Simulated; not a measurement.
Spectroscopic constants of N2, closed-shell singlet (the spin of the measured ground state).

D_e counts from the fitted minimum to each atom's lowest state at the same level, without counterpoise. The singlet is restricted.

Frozen-core correlation. CBS: X⁻³ extrapolation of the correlation energy, Hartree–Fock from the larger set.

The values were computed with an electronic-structure code (Gaussian basis) for Hartree–Fock, density functionals and correlated methods.

**Question.** Give the bond energy D_e at the level SVWN5/def2-TZVPP.

**Answer.** 11.57 eV

**Question.** Estimate the bond energy D_e that CCSD(T)/CBS(aug-cc-pVQZ, aug-cc-pV5Z) returns for this input.

**Answer.** 9.85 eV

**Question.** Give the bond energy D_e at the level CCSD(T)/aug-cc-pVQZ.

**Answer.** 9.69 eV

The program is a quantum-chemistry and plane-wave code.
